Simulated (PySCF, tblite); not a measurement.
# C2H8N+, a complex of two parts: NMR shifts, interaction energy, spin-spin couplings and core binding energies, part 2 of 3

tblite 0.8.0 and PySCF 2.14.0. Atoms count from 0, parts from 1. The steps go on from the part before.

## Step 5: Counterpoise and decomposition: wB97M-D3(BJ)/def2-TZVPD

Job settings and geometry (Å):

```
{"job": {"kind": "inter", "xc": "wB97M-D3(BJ)", "basis": "def2-TZVPD", "pairs": false}, "charge": 1, "multiplicity": 1, "parts": [{"atoms": "0-5", "charge": 0, "multiplicity": 1}, {"atoms": "6-10", "charge": 1, "multiplicity": 1}]}
C     -0.215483    -0.087627    -0.381022
C      0.878445    -0.029667     0.389050
H     -0.446709     0.701803    -1.102096
H     -0.952018    -0.888417    -0.268024
H      1.578048     0.808536     0.321486
H      1.077073    -0.781765     1.158153
N      1.906275    -1.669417    -2.125212
H      2.820137    -1.923150    -1.737409
H      2.042154    -1.098283    -2.964960
H      1.396228    -2.522183    -2.375006
H      1.356304    -1.120296    -1.404785
```

With the program's defaults for keys left out, this is: wB97M-D3(BJ)/def2-TZVPD interaction energy, counterpoise and uncorrected, gas phase.

The program printed:

```text
part 1, own basis, geometry of the cluster
coarse grid: 20248 points
cycle   1  E = -78.6233373970  dE =  1.610e-02  |g| = 1.537e-01  |ddm| = 1.586e+00
cycle   2  E = -78.6287451705  dE = -5.408e-03  |g| = 8.088e-02  |ddm| = 2.445e-01
cycle   3  E = -78.6303493258  dE = -1.604e-03  |g| = 1.526e-02  |ddm| = 7.920e-02
cycle   4  E = -78.6304297508  dE = -8.043e-05  |g| = 1.753e-03  |ddm| = 2.548e-02
cycle   5  E = -78.6304315852  dE = -1.834e-06  |g| = 3.640e-04  |ddm| = 4.241e-03
final grid: 43904 points
cycle   6  E = -78.6304233422  dE = -1.323e-07  |g| = 1.397e-04  |ddm| = 5.859e-03
cycle   7  E = -78.6304233565  dE = -1.435e-08  |g| = 6.928e-05  |ddm| = 9.926e-04
cycle   8  E = -78.6304233585  dE = -1.975e-09  |g| = 2.810e-05  |ddm| = 2.069e-04
cycle   9  E = -78.6304233590  dE = -4.869e-10  |g| = 5.151e-06  |ddm| = 1.311e-04
converged SCF energy = -78.6304233590

part 2, own basis, geometry of the cluster
coarse grid: 15008 points
cycle   1  E = -56.9057067932  dE =  2.448e-01  |g| = 2.331e-01  |ddm| = 1.187e+00
cycle   2  E = -56.9195341105  dE = -1.383e-02  |g| = 1.677e-01  |ddm| = 2.233e-01
cycle   3  E = -56.9243817207  dE = -4.848e-03  |g| = 2.504e-02  |ddm| = 8.028e-02
cycle   4  E = -56.9245311556  dE = -1.494e-04  |g| = 2.337e-03  |ddm| = 1.537e-02
cycle   5  E = -56.9245327465  dE = -1.591e-06  |g| = 2.284e-04  |ddm| = 4.314e-03
final grid: 32480 points
cycle   6  E = -56.9245230843  dE = -3.382e-08  |g| = 9.979e-05  |ddm| = 1.085e-03
cycle   7  E = -56.9245230868  dE = -2.463e-09  |g| = 7.890e-05  |ddm| = 2.398e-04
cycle   8  E = -56.9245230879  dE = -1.089e-09  |g| = 9.675e-06  |ddm| = 5.063e-05
cycle   9  E = -56.9245230879  dE = -5.666e-11  |g| = 8.334e-07  |ddm| = 4.334e-05
converged SCF energy = -56.9245230879

part 1, own basis, relaxed alone
coarse grid: 20248 points
cycle   1  E = -78.6236383056  dE =  3.226e-02  |g| = 1.578e-01  |ddm| = 1.594e+00
cycle   2  E = -78.6291727974  dE = -5.534e-03  |g| = 8.449e-02  |ddm| = 2.542e-01
cycle   3  E = -78.6309183166  dE = -1.746e-03  |g| = 1.506e-02  |ddm| = 8.210e-02
cycle   4  E = -78.6309972298  dE = -7.891e-05  |g| = 1.738e-03  |ddm| = 2.528e-02
cycle   5  E = -78.6309990358  dE = -1.806e-06  |g| = 3.613e-04  |ddm| = 3.940e-03
final grid: 43904 points
cycle   6  E = -78.6309983149  dE = -1.262e-07  |g| = 1.304e-04  |ddm| = 3.583e-03
cycle   7  E = -78.6309983287  dE = -1.382e-08  |g| = 5.937e-05  |ddm| = 6.617e-04
cycle   8  E = -78.6309983305  dE = -1.772e-09  |g| = 2.734e-05  |ddm| = 1.962e-04
cycle   9  E = -78.6309983309  dE = -3.954e-10  |g| = 1.156e-06  |ddm| = 9.737e-05
converged SCF energy = -78.6309983309

part 2, own basis, relaxed alone
coarse grid: 15008 points
cycle   1  E = -56.9068952353  dE =  2.619e-01  |g| = 2.307e-01  |ddm| = 1.191e+00
cycle   2  E = -56.9207696664  dE = -1.387e-02  |g| = 1.625e-01  |ddm| = 2.219e-01
cycle   3  E = -56.9252948785  dE = -4.525e-03  |g| = 2.586e-02  |ddm| = 7.854e-02
cycle   4  E = -56.9254503118  dE = -1.554e-04  |g| = 2.304e-03  |ddm| = 1.492e-02
cycle   5  E = -56.9254518626  dE = -1.551e-06  |g| = 2.204e-04  |ddm| = 4.322e-03
final grid: 32480 points
cycle   6  E = -56.9254429849  dE = -2.737e-08  |g| = 9.098e-05  |ddm| = 1.002e-03
cycle   7  E = -56.9254429868  dE = -1.933e-09  |g| = 7.266e-05  |ddm| = 2.015e-04
cycle   8  E = -56.9254429877  dE = -9.157e-10  |g| = 8.270e-06  |ddm| = 4.356e-05
converged SCF energy = -56.9254429877

cluster
final grid: 76384 points
cycle   1  E = -135.5714127466  dE = -1.877e-02  |g| = 6.581e-02  |ddm| = 1.010e+00
cycle   2  E = -135.5731647683  dE = -1.752e-03  |g| = 2.297e-02  |ddm| = 1.557e-01
cycle   3  E = -135.5733775873  dE = -2.128e-04  |g| = 6.849e-03  |ddm| = 4.300e-02
cycle   4  E = -135.5734119678  dE = -3.438e-05  |g| = 2.491e-03  |ddm| = 2.307e-02
cycle   5  E = -135.5734140244  dE = -2.057e-06  |g| = 4.834e-04  |ddm| = 5.977e-03
cycle   6  E = -135.5734141185  dE = -9.418e-08  |g| = 2.257e-04  |ddm| = 2.452e-03
cycle   7  E = -135.5734141332  dE = -1.472e-08  |g| = 5.056e-05  |ddm| = 5.891e-04
cycle   8  E = -135.5734141343  dE = -1.032e-09  |g| = 1.133e-05  |ddm| = 1.568e-04
cycle   9  E = -135.5734141343  dE = -6.304e-11  |g| = 5.857e-06  |ddm| = 6.315e-05
converged SCF energy = -135.5734141343

part 1 in the basis of the cluster
final grid: 76384 points
cycle   1  E = -78.6305408222  dE = -1.178e-04  |g| = 2.222e-03  |ddm| = 6.009e-01
cycle   2  E = -78.6305451180  dE = -4.296e-06  |g| = 4.832e-04  |ddm| = 9.917e-02
cycle   3  E = -78.6305453900  dE = -2.720e-07  |g| = 1.387e-04  |ddm| = 2.115e-02
cycle   4  E = -78.6305453970  dE = -6.982e-09  |g| = 3.456e-05  |ddm| = 5.889e-04
cycle   5  E = -78.6305453979  dE = -9.126e-10  |g| = 5.673e-06  |ddm| = 3.076e-04
converged SCF energy = -78.6305453979

part 2 in the basis of the cluster
final grid: 76384 points
cycle   1  E = -56.9245638375  dE = -4.430e-05  |g| = 1.045e-03  |ddm| = 3.181e-01
cycle   2  E = -56.9245641948  dE = -3.574e-07  |g| = 1.214e-04  |ddm| = 2.645e-02
cycle   3  E = -56.9245642011  dE = -6.296e-09  |g| = 1.188e-05  |ddm| = 3.124e-03
cycle   4  E = -56.9245642011  dE = -3.283e-11  |g| = 7.459e-06  |ddm| = 1.058e-04
converged SCF energy = -56.9245642011

Interaction energy (kcal/mol)
  counterpoise      -13.157
  uncorrected       -13.262
  dispersion part    -1.671
  deformation         0.943
  binding           -12.214

Decomposition of the uncorrected value (kcal/mol)
  electrostatic     -11.307
  Pauli              12.752
  orbital           -13.036
  dispersion         -1.671

Charge of each part in the cluster: 0.063 0.937
```

It took 42 s on 1 thread of Arm Neoverse V1, shared host; peak memory 0.58 GiB.

Contacts at this geometry (a selection, picked against the atoms' radii; other short pairs can be missing):

| atoms | distance (Å) | kind (by distance and angle) | angle (°) |
| --- | --- | --- | --- |
| C0···H10 | 2.14 | inside the van der Waals sum | – |

The decomposition goes in steps from the parts' own densities: electrostatics between them unchanged, then the rise on making their orbitals orthogonal (called Pauli here; it holds the exchange-correlation between the parts too, so it can be small or negative at long range), then orbital relaxation, then the dispersion term. Charges of the parts share the cluster's density out in proportion to the parts' own densities.

The SCF energies in the log hold no dispersion term; the tabulated energies do.

The parts:

| part | SMILES | deformation (kcal/mol) | HOMO alone (eV) | charge in the cluster (e) |
| --- | --- | --- | --- | --- |
| 1 | C=C | 0.36 | -10.27 | 0.063 |
| 2 | [NH4+] | 0.58 | -25.28 | 0.937 |

## Step 6: Interaction energy: PBE0-D3(BJ)/def2-TZVPD

The job, as its differences from that of step 5:

```diff
@@ -1,2 +1,2 @@
-{"job": {"kind": "inter", "xc": "wB97M-D3(BJ)", "basis": "def2-TZVPD", "pairs": false}, "charge": 1, "multiplicity": 1, "parts": [{"atoms": "0-5", "charge": 0, "multiplicity": 1}, {"atoms": "6-10", "charge": 1, "multiplicity": 1}]}
+{"job": {"kind": "inter", "xc": "PBE0", "basis": "def2-TZVPD", "disp": "d3bj"}, "charge": 1, "multiplicity": 1, "parts": [{"atoms": "0-5", "charge": 0, "multiplicity": 1}, {"atoms": "6-10", "charge": 1, "multiplicity": 1}]}
 C     -0.215483    -0.087627    -0.381022
```

Method: PBE0-D3(BJ)/def2-TZVPD interaction energy, counterpoise and uncorrected, gas phase.

The program printed:

```text
part 1, own basis, geometry of the cluster
coarse grid: 4656 points
cycle   1  E = -78.4975807341  dE = -2.410e-02  |g| = 2.649e-01  |ddm| = 1.576e+00
cycle   2  E = -78.4961582935  dE =  1.422e-03  |g| = 2.784e-01  |ddm| = 4.618e-01
cycle   3  E = -78.5168010280  dE = -2.064e-02  |g| = 5.043e-03  |ddm| = 2.191e-01
cycle   4  E = -78.5168087764  dE = -7.748e-06  |g| = 7.410e-04  |ddm| = 8.530e-03
final grid: 43904 points
cycle   5  E = -78.5117455109  dE = -1.717e-05  |g| = 4.699e-03  |ddm| = 7.465e-02
cycle   6  E = -78.5117450840  dE =  4.269e-07  |g| = 4.814e-03  |ddm| = 6.680e-03
cycle   7  E = -78.5117511045  dE = -6.020e-06  |g| = 1.270e-04  |ddm| = 3.725e-03
cycle   8  E = -78.5117511073  dE = -2.802e-09  |g| = 6.779e-05  |ddm| = 2.148e-04
cycle   9  E = -78.5117511081  dE = -8.480e-10  |g| = 3.661e-05  |ddm| = 6.043e-05
cycle  10  E = -78.5117511084  dE = -3.448e-10  |g| = 2.267e-06  |ddm| = 2.453e-05
converged SCF energy = -78.5117511084

part 2, own basis, geometry of the cluster
coarse grid: 3544 points
cycle   1  E = -56.8548094634  dE =  2.141e-01  |g| = 1.270e-01  |ddm| = 1.195e+00
cycle   2  E = -56.8603314141  dE = -5.522e-03  |g| = 3.553e-02  |ddm| = 1.605e-01
cycle   3  E = -56.8603340089  dE = -2.595e-06  |g| = 3.734e-02  |ddm| = 3.971e-02
cycle   4  E = -56.8605926969  dE = -2.587e-04  |g| = 7.084e-04  |ddm| = 1.396e-02
cycle   5  E = -56.8605927983  dE = -1.014e-07  |g| = 1.776e-04  |ddm| = 4.439e-04
final grid: 32480 points
cycle   6  E = -56.8530789242  dE = -2.265e-05  |g| = 6.510e-03  |ddm| = 1.825e-02
cycle   7  E = -56.8530756404  dE =  3.284e-06  |g| = 7.813e-03  |ddm| = 5.489e-03
cycle   8  E = -56.8530870128  dE = -1.137e-05  |g| = 5.397e-05  |ddm| = 3.061e-03
cycle   9  E = -56.8530870133  dE = -5.181e-10  |g| = 1.604e-05  |ddm| = 4.496e-05
converged SCF energy = -56.8530870133

part 1, own basis, relaxed alone
coarse grid: 4656 points
cycle   1  E = -78.4972936236  dE = -1.052e-02  |g| = 2.712e-01  |ddm| = 1.581e+00
cycle   2  E = -78.4957063287  dE =  1.587e-03  |g| = 2.852e-01  |ddm| = 4.680e-01
cycle   3  E = -78.5173250022  dE = -2.162e-02  |g| = 5.063e-03  |ddm| = 2.227e-01
cycle   4  E = -78.5173328293  dE = -7.827e-06  |g| = 5.783e-04  |ddm| = 8.126e-03
final grid: 43904 points
cycle   5  E = -78.5122877873  dE = -1.748e-05  |g| = 4.821e-03  |ddm| = 9.744e-02
cycle   6  E = -78.5122873032  dE =  4.840e-07  |g| = 4.953e-03  |ddm| = 7.845e-03
cycle   7  E = -78.5122936669  dE = -6.364e-06  |g| = 1.102e-04  |ddm| = 3.817e-03
cycle   8  E = -78.5122936696  dE = -2.758e-09  |g| = 1.854e-05  |ddm| = 2.459e-04
cycle   9  E = -78.5122936697  dE = -7.859e-11  |g| = 1.922e-06  |ddm| = 4.730e-05
converged SCF energy = -78.5122936697

part 2, own basis, relaxed alone
coarse grid: 3544 points
cycle   1  E = -56.8558037718  dE =  2.274e-01  |g| = 1.268e-01  |ddm| = 1.199e+00
cycle   2  E = -56.8612973961  dE = -5.494e-03  |g| = 2.911e-02  |ddm| = 1.587e-01
cycle   3  E = -56.8612814647  dE =  1.593e-05  |g| = 3.235e-02  |ddm| = 3.667e-02
cycle   4  E = -56.8614755633  dE = -1.941e-04  |g| = 5.264e-04  |ddm| = 1.219e-02
cycle   5  E = -56.8614756201  dE = -5.687e-08  |g| = 4.088e-05  |ddm| = 2.742e-04
final grid: 32480 points
cycle   6  E = -56.8539926003  dE = -2.036e-05  |g| = 6.672e-03  |ddm| = 1.882e-02
cycle   7  E = -56.8539893920  dE =  3.208e-06  |g| = 7.916e-03  |ddm| = 5.594e-03
cycle   8  E = -56.8540010191  dE = -1.163e-05  |g| = 3.812e-05  |ddm| = 3.108e-03
cycle   9  E = -56.8540010194  dE = -2.556e-10  |g| = 4.051e-06  |ddm| = 3.775e-05
converged SCF energy = -56.8540010194

cluster
final grid: 76384 points
cycle   1  E = -135.3830601669  dE = -1.938e-02  |g| = 9.454e-02  |ddm| = 1.019e+00
cycle   2  E = -135.3845652965  dE = -1.505e-03  |g| = 6.356e-02  |ddm| = 1.714e-01
cycle   3  E = -135.3856715072  dE = -1.106e-03  |g| = 6.882e-03  |ddm| = 7.486e-02
cycle   4  E = -135.3856792641  dE = -7.757e-06  |g| = 3.222e-03  |ddm| = 7.053e-03
cycle   5  E = -135.3856813271  dE = -2.063e-06  |g| = 1.007e-03  |ddm| = 4.104e-03
cycle   6  E = -135.3856815582  dE = -2.311e-07  |g| = 3.569e-04  |ddm| = 1.238e-03
cycle   7  E = -135.3856815888  dE = -3.056e-08  |g| = 2.895e-05  |ddm| = 3.214e-04
cycle   8  E = -135.3856815889  dE = -1.715e-10  |g| = 1.624e-05  |ddm| = 5.865e-05
converged SCF energy = -135.3856815889

part 1 in the basis of the cluster
final grid: 76384 points
cycle   1  E = -78.5118639015  dE = -1.128e-04  |g| = 8.278e-04  |ddm| = 6.688e-01
cycle   2  E = -78.5118643513  dE = -4.498e-07  |g| = 2.910e-04  |ddm| = 3.464e-02
cycle   3  E = -78.5118643641  dE = -1.274e-08  |g| = 2.181e-04  |ddm| = 2.119e-03
cycle   4  E = -78.5118643766  dE = -1.253e-08  |g| = 4.318e-06  |ddm| = 3.606e-04
cycle   5  E = -78.5118643766  dE = -2.217e-12  |g| = 4.525e-06  |ddm| = 1.607e-05
converged SCF energy = -78.5118643766

part 2 in the basis of the cluster
final grid: 76384 points
cycle   1  E = -56.8531359607  dE = -5.231e-05  |g| = 4.414e-04  |ddm| = 4.717e-01
cycle   2  E = -56.8531360141  dE = -5.342e-08  |g| = 3.505e-05  |ddm| = 1.254e-02
cycle   3  E = -56.8531360144  dE = -2.485e-10  |g| = 1.450e-05  |ddm| = 4.317e-04
converged SCF energy = -56.8531360144

Interaction energy (kcal/mol)
  counterpoise      -14.128
  uncorrected       -14.232
  dispersion part    -1.151
  deformation         0.915
  binding           -13.214

Decomposition of the uncorrected value (kcal/mol)
  electrostatic     -11.261
  Pauli              11.988
  orbital           -13.808
  dispersion         -1.151

Charge of each part in the cluster: 0.068 0.932
```

Wall time 17 s (1 thread of Arm Neoverse V1, shared host); peak memory 0.58 GiB.

Counterpoise interaction energy: -14.13 kcal/mol.

[end of part 2 of 3]
